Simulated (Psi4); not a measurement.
# CH2F (SMILES [CH2]F): UHF/3-21G

Aim: the vertical ionisation energy of CH2F at UHF/3-21G, from 2 runs. 

The results are computed with Psi4 1.11.

2 further runs of the same task are left out: 2 that didn't finish.

## (1) Starting point

CH2F: 4 atoms, total charge 0, spin state doublet. As SMILES, `[CH2]F`. The coordinates come from a PBE0-D4/def2-TZVP relaxation.

Bond lengths: C1–F2 1.331 Å, C1–H3 1.082 Å, C1–H4 1.082 Å. Angles: F2–C1–H3 115.1°, F2–C1–H4 115.1°, H3–C1–H4 124.6°.

## (2) Energy and forces at UHF/3-21G

The input, job.json:

```json
{
  "schema_name": "qcschema_input",
  "schema_version": 1,
  "molecule": {
    "schema_name": "qcschema_molecule",
    "schema_version": 2,
    "symbols": ["C", "F", "H", "H"],
    "geometry": [-0.05688076, -0.10884822, -0.24774309, 1.79523982, 1.31146993, 0.68899415, -1.78938167, 0.89251765, -0.66612846, 0.05102261, -2.09513935, 0.22487741],
    "molecular_charge": 0,
    "molecular_multiplicity": 2,
    "fix_symmetry": "c1",
    "fix_com": true,
    "fix_orientation": true
  },
  "driver": "gradient",
  "model": {
    "method": "scf",
    "basis": "3-21G"
  },
  "keywords": {
    "reference": "uhf",
    "puream": true,
    "e_convergence": 1e-09,
    "d_convergence": 1e-08,
    "scf_type": "pk",
    "maxiter": 200
  }
}
```

Launch:

```console
$ psi4 --qcschema job.json -n 1 --memory 1600MB
```

stdout:

```text
Psi4 1.11 release

gradient() will perform analytic gradient computation.

   => Loading Basis Set <=

    Name: 3-21G
    Role: ORBITAL
    Keyword: BASIS

         ---------------------------------------------------------
                                   SCF
                              UHF Reference
                        1 Threads,   1525 MiB Core
         ---------------------------------------------------------

  ==> Geometry <==

    Molecular point group: c1
    Full point group: C1

    Geometry (in Bohr), charge = 0, multiplicity = 2:

       Center              X                  Y                   Z               Mass
    ------------   -----------------  -----------------  -----------------  -----------------
         C           -0.056880760000    -0.108848220000    -0.247743090000    12.000000000000
         F            1.795239820000     1.311469930000     0.688994150000    18.998403162730
         H           -1.789381670000     0.892517650000    -0.666128460000     1.007825032230
         H            0.051022610000    -2.095139350000     0.224877410000     1.007825032230

  Running in c1 symmetry.

  Rotational constants: A =      8.40564  B =      0.56689  C =      0.53635 [cm^-1]
  Rotational constants: A = 251994.86601  B =  16995.06830  C =  16079.32323 [MHz]
  Nuclear repulsion =   32.286144646998451

  Charge       = 0
  Multiplicity = 2
  Electrons    = 17
  Nalpha       = 9
  Nbeta        = 8

  ==> Algorithm <==

  SCF Algorithm Type is PK.
  DIIS enabled.
  MOM disabled.
  Fractional occupation disabled.
  Guess Type is SAD.
  Energy threshold   = 1.00e-09
  Density threshold  = 1.00e-08
  Integral threshold = 1.00e-12

  ==> Primary Basis <==

  Basis Set: 3-21G
    Blend: 3-21G
    Number of shells: 14
    Number of basis functions: 22
    Number of Cartesian functions: 22
    Spherical Harmonics?: true
    Max angular momentum: 1

  ==> Integral Setup <==

  Using in-core PK algorithm.
   Calculation information:
      Number of atoms:                   4
      Number of AO shells:              14
      Number of primitives:             24
      Number of atomic orbitals:        22
      Number of basis functions:        22

      Integral cutoff                 1.00e-12
      Number of threads:                 1

  Performing in-core PK
  Using 64262 doubles for integral storage.
  We computed 5517 shell quartets total.
  Whereas there are 5565 unique shell quartets.

  ==> DiskJK: Disk-Based J/K Matrices <==

    J tasked:                  Yes
    K tasked:                  Yes
    wK tasked:                  No
    Memory [MiB]:             1144
    Schwarz Cutoff:          1E-12

  Minimum eigenvalue in the overlap matrix is 5.0563588467E-02.
  Reciprocal condition number of the overlap matrix is 1.5284799609E-02.
    Using symmetric orthogonalization.

  ==> Pre-Iterations <==

  SCF Guess: Superposition of Atomic Densities via on-the-fly atomic UHF (no occupation information).

   -------------------------
    Irrep   Nso     Nmo
   -------------------------
     A         22      22
   -------------------------
    Total      22      22
   -------------------------

  ==> Iterations <==

                        Total Energy        Delta E     RMS |[F,P]|

   @UHF iter SAD:  -137.00969610480874   -1.37010e+02   0.00000e+00
   @UHF iter   1:  -137.63126499632466   -6.21569e-01   8.23837e-03 ADIIS/DIIS
   @UHF iter   2:  -137.64755369444441   -1.62887e-02   3.60133e-03 ADIIS/DIIS
   @UHF iter   3:  -137.65011945567920   -2.56576e-03   1.32617e-03 ADIIS/DIIS
   @UHF iter   4:  -137.65084834555356   -7.28890e-04   4.74324e-04 ADIIS/DIIS
   @UHF iter   5:  -137.65104726037836   -1.98915e-04   1.97637e-04 ADIIS/DIIS
   @UHF iter   6:  -137.65108222342411   -3.49630e-05   6.47115e-05 DIIS
   @UHF iter   7:  -137.65108541484787   -3.19142e-06   2.04940e-05 DIIS
   @UHF iter   8:  -137.65108576086942   -3.46022e-07   6.03162e-06 DIIS
   @UHF iter   9:  -137.65108579317419   -3.23048e-08   1.24159e-06 DIIS
   @UHF iter  10:  -137.65108579442855   -1.25436e-09   2.92904e-07 DIIS
   @UHF iter  11:  -137.65108579450083   -7.22764e-11   9.62361e-08 DIIS
   @UHF iter  12:  -137.65108579450913   -8.29914e-12   2.66348e-08 DIIS
   @UHF iter  13:  -137.65108579450961   -4.83169e-13   5.15555e-09 DIIS
  Energy and wave function converged.

  ==> Post-Iterations <==

   @Spin Contamination Metric:   1.013824525E-02
   @S^2 Expected:                7.500000000E-01
   @S^2 Observed:                7.601382452E-01
   @S   Expected:                5.000000000E-01
   @S   Observed:                5.000000000E-01

    Orbital Energies [Eh]
    ---------------------

    Alpha Occupied:

       1A    -26.162542     2A    -11.261000     3A     -1.610514
       4A     -0.945654     5A     -0.721448     6A     -0.699879
       7A     -0.672329     8A     -0.541942     9A     -0.382826

    Alpha Virtual:

      10A      0.274503    11A      0.359358    12A      0.364324
      13A      0.891076    14A      0.939955    15A      1.011892
      16A      1.110841    17A      1.318228    18A      1.588865
      19A      2.266950    20A      2.398510    21A      2.467610
      22A      3.926801

    Beta Occupied:

       1A    -26.156915     2A    -11.234700     3A     -1.593309
       4A     -0.866971     5A     -0.706701     6A     -0.667053
       7A     -0.618152     8A     -0.533097

    Beta Virtual:

       9A      0.162857    10A      0.296404    11A      0.374987
      12A      0.401283    13A      0.961024    14A      1.026630
      15A      1.032246    16A      1.124574    17A      1.325412
      18A      1.629642    19A      2.301670    20A      2.403584
      21A      2.468073    22A      3.939146

    Final Occupation by Irrep:
              A
    DOCC [     8 ]
    SOCC [     1 ]
    NA   [     9 ]
    NB   [     8 ]

  @UHF Final Energy:  -137.65108579450961

   => Energetics <=

    Nuclear Repulsion Energy =             32.2861446469984514
    One-Electron Energy =                -254.4994268302799014
    Two-Electron Energy =                  84.5621963887718238
    Total Energy =                       -137.6510857945096404

  UHF NO Occupations:
  HONO-2 :    7  A 1.9988380
  HONO-1 :    8  A 1.9970775
  HONO-0 :    9  A 1.0000000
  LUNO+0 :   10  A 0.0029225
  LUNO+1 :   11  A 0.0011620
  LUNO+2 :   12  A 0.0006012
  LUNO+3 :   13  A 0.0003782

Computation Completed

Properties will be evaluated at   0.000000,   0.000000,   0.000000 [a0]

Properties computed using the SCF density matrix

 Multipole Moments:

 ------------------------------------------------------------------------------------
     Multipole            Electronic (a.u.)      Nuclear  (a.u.)        Total (a.u.)
 ------------------------------------------------------------------------------------

 L = 1.  Multiply by 2.5417464519 to convert [e a0] to [Debye]
 Dipole X            :        -14.6670762           14.0775148           -0.5895614
 Dipole Y            :        -10.3529014            9.9475183           -0.4053830
 Dipole Z            :         -4.4148256            4.2732378           -0.1415879
 Magnitude           :                                                    0.7293594

 ------------------------------------------------------------------------------------

	total time  =          2 seconds =       0.03 minutes

         ------------------------------------------------------------
                                   SCF GRAD
         ------------------------------------------------------------

  ==> Geometry <==

    Molecular point group: c1
    Full point group: C1

    Geometry (in Bohr), charge = 0, multiplicity = 2:

       Center              X                  Y                   Z               Mass
    ------------   -----------------  -----------------  -----------------  -----------------
         C           -0.056880760000    -0.108848220000    -0.247743090000    12.000000000000
         F            1.795239820000     1.311469930000     0.688994150000    18.998403162730
         H           -1.789381670000     0.892517650000    -0.666128460000     1.007825032230
         H            0.051022610000    -2.095139350000     0.224877410000     1.007825032230

  Nuclear repulsion =   32.286144646998451

  ==> Basis Set <==

  Basis Set: 3-21G
    Blend: 3-21G
    Number of shells: 14
    Number of basis functions: 22
    Number of Cartesian functions: 22
    Spherical Harmonics?: true
    Max angular momentum: 1

  ==> DirectJKGrad: Integral-Direct SCF Gradients <==

    Gradient:                    1
    J tasked:                  Yes
    K tasked:                  Yes
    wK tasked:                  No
    Integrals threads:           1
    Schwarz Cutoff:          1E-12

  -Total Gradient:
     Atom            X                  Y                   Z
    ------   -----------------  -----------------  -----------------
       1        0.027877487110     0.020873803158     0.012067261411
       2       -0.026273420689    -0.020044871288    -0.012938912603
       3       -0.006113399367     0.008248324128    -0.002145202165
       4        0.004509332947    -0.009077255998     0.003016853357

	total time  =          0 seconds =       0.00 minutes

    Psi4 run time: 0:00:01.33
```

The result, in JSON:

```text
{
 "driver": "gradient",
 "model": {
  "method": "scf",
  "basis": "3-21G"
 },
 "success": true,
 "return_result": [0.02787748710955651, 0.020873803158333155, 0.012067261410774854, -0.026273420689225835, -0.020044871288418392, -0.012938912602710323, -0.0061133993668688325, 0.00824832412793533, -0.0021452021654735365, 0.004509332946572107, -0.009077255997832656, 0.0030168533574645856],
 "properties": {
  "calcinfo_nbasis": 22,
  "calcinfo_nmo": 22,
  "calcinfo_nalpha": 9,
  "calcinfo_nbeta": 8,
  "calcinfo_natom": 4,
  "nuclear_repulsion_energy": 32.28614464699845,
  "return_energy": -137.6510857945096,
  "return_gradient": [0.02787748710955651, 0.020873803158333155, 0.012067261410774854, -0.026273420689225835, -0.020044871288418392, -0.012938912602710323, -0.0061133993668688325, 0.00824832412793533, -0.0021452021654735365, 0.004509332946572107, -0.009077255997832656, 0.0030168533574645856],
  "scf_one_electron_energy": -254.4994268302799,
  "scf_two_electron_energy": 84.56219638877182,
  "scf_dipole_moment": [-0.5895614087267198, -0.40538304938724323, -0.14158785239922178],
  "scf_total_energy": -137.6510857945096,
  "scf_total_gradient": [0.02787748710955651, 0.020873803158333155, 0.012067261410774854, -0.026273420689225835, -0.020044871288418392, -0.012938912602710323, -0.0061133993668688325, 0.00824832412793533, -0.0021452021654735365, 0.004509332946572107, -0.009077255997832656, 0.0030168533574645856],
  "scf_iterations": 13
 }
}
```

Run time: 3.3 s. Hardware: 1 thread of AMD EPYC 7R43 (Zen 3), shared host; peak memory 0.18 GiB.

[end of part 1 of 2]
